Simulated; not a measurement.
Input file for the program: U-CCSD(T)/cc-pVDZ on CN, 2S+1 = 2, a point of a bond scan (R = 0.930 Å).

Input:
```yaml
crystal:
  periodic: [false, false, false]
  atoms:
    - {symbol: C, position_ang: [-0.00000000, -0.00000000, -0.62580404]}
    - {symbol: N, position_ang: [0.00000000, 0.00000000, 0.30396196]}
basis:
  gaussian:
    orbitals: cc-pVDZ
magnetization: {spin_polarized: true, initial_magnetization: 1}
correlation: {method: ccsd_t, electrons: outside_noble_gas}
scf: {omitted_lower_state_checks: [cluster_reference]}
```

Program output:

```
WARN dft: RAYON_NUM_THREADS=1 ignored (pool sized by the plan → 1); use --threads N
Functional definition: HF
these checks for a lower state are left out or cut short: cluster_reference
integrals: 0.01 GiB planned
271 factors; integrals over basis functions are off by at most 4.2e-4 eV
mean field: 0.05 GiB planned
mean field evaluation 1: about -2501.7434 eV, gradient 1.8e1 eV
mean field evaluation 2: about -2501.7471 eV, gradient 1.8e1 eV
mean field evaluation 4: about -2503.3824 eV, gradient 3.6e0 eV
mean field evaluation 8: about -2503.9129 eV, gradient 7.6e-1 eV
mean field -2503.92127586 eV, -92.0174096692 hartree, gradient 1.2e-6 eV, S^2 0.785395; 0 other end points of the search recorded, 0 dependent functions left out
2 core orbitals not correlated
reference -2503.92127586 eV, -92.0174096692 hartree; 5, 4 occupied and 21, 22 virtual orbitals, 271 factors
second order -5.64309205 eV of doubles, -0.00000000 eV of singles
coupled cluster: 0.06 GiB planned
cycle   1  -5.85544120 eV  change   -2.1e-1 eV  update   5.7e-2
cycle   2  -6.04603884 eV  change   -1.9e-1 eV  update   2.7e-2
cycle   3  -6.10219850 eV  change   -5.6e-2 eV  update   2.1e-2
cycle   4  -6.12258332 eV  change   -2.0e-2 eV  update   1.4e-2
cycle   5  -6.13192932 eV  change   -9.3e-3 eV  update   8.8e-3
cycle   6  -6.13854998 eV  change   -6.6e-3 eV  update   5.5e-3
cycle   7  -6.14141753 eV  change   -2.9e-3 eV  update   2.1e-3
cycle   8  -6.14129542 eV  change    1.2e-4 eV  update   5.5e-4
cycle   9  -6.14140170 eV  change   -1.1e-4 eV  update   1.6e-4
cycle  10  -6.14140084 eV  change    8.6e-7 eV  update   5.4e-5
cycle  11  -6.14137064 eV  change    3.0e-5 eV  update   1.7e-5
cycle  12  -6.14136296 eV  change    7.7e-6 eV  update   4.0e-6
cycle  13  -6.14136049 eV  change    2.5e-6 eV  update   1.4e-6
perturbative correction -0.18745304 eV, -0.0068887721 hartree
Total energy: -2510.25008939 eV, -92.2499892765 hartree
Checks for a lower state left out: cluster_reference
```

Self-consistency was reached.

Cost: very roughly 0.29 core-seconds.
